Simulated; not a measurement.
Born–Oppenheimer molecular dynamics of C₂H₂ClFO (7 atoms, charge 0, multiplicity 1). It starts from a relaxed structure.

The calculation used RKS PBE/def2-SVP.

* ensemble: NVT, Langevin thermostat
* time step: 0.5 fs
* steps asked: 150
* set temperature: 500 K
* friction: 0.02 /fs
* seed: 288031

Frames 0.5 fs apart, positions in Å.

Velocities at 0.0 fs (Å/ps):

```
F 1.36 -3.89 -2.13
C 6.09 -3.86 6.55
Cl -1.88 2.56 -2.14
C -5.90 -2.96 5.96
O 4.16 1.46 0.07
H -20.73 36.70 -46.18
H -7.28 4.92 11.58
```

```xyz
7
Properties=species:S:1:pos:R:3 time_fs=0.0 energy_less_start_eV=0.000 T=429
F 0.114 -1.107 1.411
C 0.129 -0.618 0.152
Cl -0.302 -1.901 -0.998
C -0.160 0.793 -0.108
O 1.182 0.194 -0.165
H -0.323 1.473 0.748
H -0.578 1.099 -1.084
7
Properties=species:S:1:pos:R:3 time_fs=0.5 energy_less_start_eV=0.004 T=413
F 0.115 -1.109 1.409
C 0.132 -0.620 0.155
Cl -0.303 -1.900 -1.000
C -0.163 0.791 -0.105
O 1.184 0.195 -0.165
H -0.333 1.489 0.725
H -0.582 1.101 -1.078
7
Properties=species:S:1:pos:R:3 time_fs=1.0 energy_less_start_eV=0.016 T=412
F 0.116 -1.111 1.408
C 0.135 -0.622 0.159
Cl -0.303 -1.898 -1.001
C -0.166 0.790 -0.103
O 1.186 0.195 -0.165
H -0.344 1.505 0.704
H -0.586 1.103 -1.074
7
Properties=species:S:1:pos:R:3 time_fs=1.5 energy_less_start_eV=0.033 T=421
F 0.117 -1.114 1.406
C 0.139 -0.625 0.162
Cl -0.304 -1.896 -1.002
C -0.169 0.788 -0.100
O 1.188 0.196 -0.164
H -0.355 1.522 0.683
H -0.589 1.101 -1.071
7
Properties=species:S:1:pos:R:3 time_fs=2.0 energy_less_start_eV=0.051 T=405
F 0.118 -1.115 1.404
C 0.142 -0.627 0.164
Cl -0.306 -1.894 -1.002
C -0.172 0.787 -0.098
O 1.189 0.197 -0.162
H -0.366 1.541 0.667
H -0.593 1.098 -1.068
7
Properties=species:S:1:pos:R:3 time_fs=2.5 energy_less_start_eV=0.071 T=395
F 0.119 -1.117 1.402
C 0.145 -0.629 0.167
Cl -0.307 -1.892 -1.003
C -0.176 0.786 -0.095
O 1.191 0.198 -0.160
H -0.377 1.560 0.654
H -0.599 1.093 -1.069
7
Properties=species:S:1:pos:R:3 time_fs=3.0 energy_less_start_eV=0.092 T=345
F 0.121 -1.119 1.401
C 0.148 -0.631 0.169
Cl -0.309 -1.890 -1.004
C -0.180 0.785 -0.093
O 1.192 0.198 -0.159
H -0.387 1.579 0.643
H -0.604 1.087 -1.070
7
Properties=species:S:1:pos:R:3 time_fs=3.5 energy_less_start_eV=0.112 T=292
F 0.122 -1.121 1.400
C 0.152 -0.632 0.171
Cl -0.310 -1.887 -1.005
C -0.184 0.784 -0.092
O 1.193 0.198 -0.157
H -0.395 1.594 0.632
H -0.609 1.081 -1.072
7
Properties=species:S:1:pos:R:3 time_fs=4.0 energy_less_start_eV=0.131 T=272
F 0.124 -1.123 1.399
C 0.155 -0.634 0.173
Cl -0.311 -1.885 -1.006
C -0.188 0.783 -0.091
O 1.194 0.199 -0.155
H -0.402 1.608 0.624
H -0.614 1.074 -1.073
7
Properties=species:S:1:pos:R:3 time_fs=4.5 energy_less_start_eV=0.148 T=297
F 0.126 -1.125 1.399
C 0.159 -0.635 0.174
Cl -0.312 -1.883 -1.007
C -0.192 0.781 -0.092
O 1.196 0.198 -0.153
H -0.409 1.619 0.618
H -0.617 1.066 -1.073
7
Properties=species:S:1:pos:R:3 time_fs=5.0 energy_less_start_eV=0.165 T=304
F 0.128 -1.128 1.397
C 0.162 -0.636 0.175
Cl -0.313 -1.881 -1.008
C -0.195 0.780 -0.093
O 1.197 0.197 -0.151
H -0.416 1.628 0.613
H -0.619 1.058 -1.074
7
Properties=species:S:1:pos:R:3 time_fs=5.5 energy_less_start_eV=0.179 T=315
F 0.131 -1.131 1.396
C 0.166 -0.636 0.177
Cl -0.315 -1.878 -1.009
C -0.198 0.779 -0.094
O 1.198 0.196 -0.149
H -0.424 1.633 0.607
H -0.621 1.049 -1.077
```

Of the whole run (75 fs, mean temperature of the second half 589 K): The mean temperature of the second half is 18 % above the set value. A run of 0.075 ps of so small a system gives no equilibrium averages.

Time of the run: 110 s on 1 thread of Intel(R) Xeon(R) 6975P-C (Granite Rapids), with other jobs on the host, peak memory 0.11 GiB.
